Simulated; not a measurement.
Structure relaxation of BaAs

Theory: DFT PBE, scalar-relativistic, plane waves, PAW. Cutoff 420 eV, Γ-centred k mesh, Gaussian smearing, no spin polarisation in the final step.

BaAs was placed on the cinnabar structure type (P3_221, No. 154), with Ba in place of Hg, As in place of S, at a guessed volume.

```
CELL_PARAMETERS angstrom
4.48601 0.00000 0.00000
-2.24301 3.88500 0.00000
0.00000 0.00000 10.27724
ATOMIC_POSITIONS crystal
Ba 0.71980 0.00000 0.66667
Ba 0.00000 0.71980 0.33333
Ba 0.28020 0.28020 0.00000
As 0.48890 0.00000 0.16667
As 0.00000 0.48890 0.83333
As 0.51110 0.51110 0.50000
```

Cell and atoms relax at zero pressure; the relaxation can't lower the symmetry of the start. After a coarse first stage the cell is made exact in the group found at 0.06 Å.

The zero of energy is the elements' standard structures at the same level; no fitted shifts are applied.

What does it relax into?

It ends in Fm-3m (No. 225). The result has the rock salt structure. Conventional cell: a = 6.714 Å. Around Ba lie 6 As at 3.36 Å; around As lie 6 Ba at 3.36 Å.

```cif
data_structure
_symmetry_space_group_name_H-M 'Fm-3m'
_symmetry_Int_Tables_number 225
_cell_length_a 6.7136
_cell_length_b 6.7136
_cell_length_c 6.7136
_cell_angle_alpha 90.000
_cell_angle_beta 90.000
_cell_angle_gamma 90.000
_cell_volume 302.60
loop_
_atom_site_label
_atom_site_type_symbol
_atom_site_symmetry_multiplicity
_atom_site_Wyckoff_symbol
_atom_site_fract_x
_atom_site_fract_y
_atom_site_fract_z
_atom_site_occupancy
Ba1 Ba 4 a 0.00000 0.00000 0.00000 1
As1 As 4 b 0.50000 0.00000 0.00000 1
```

What are its volume, energy, density and gap?

The volume per atom is 37.83 Å³ and the density is 4.66 g/cm³. The energy over the elements is -0.76 eV/atom. The gap on the 12×12×4 mesh is 0 eV (a metal).

The final run used a 12×12×4 mesh on its 6-atom cell and 0.10 eV smearing. The k mesh leaves about 4 meV/atom of noise in metals. A structure relaxed within its symmetry needn't be a true minimum.

Cost: 3 runs of about 14 core-minutes in all, on Arm Neoverse V1 (shared hosts).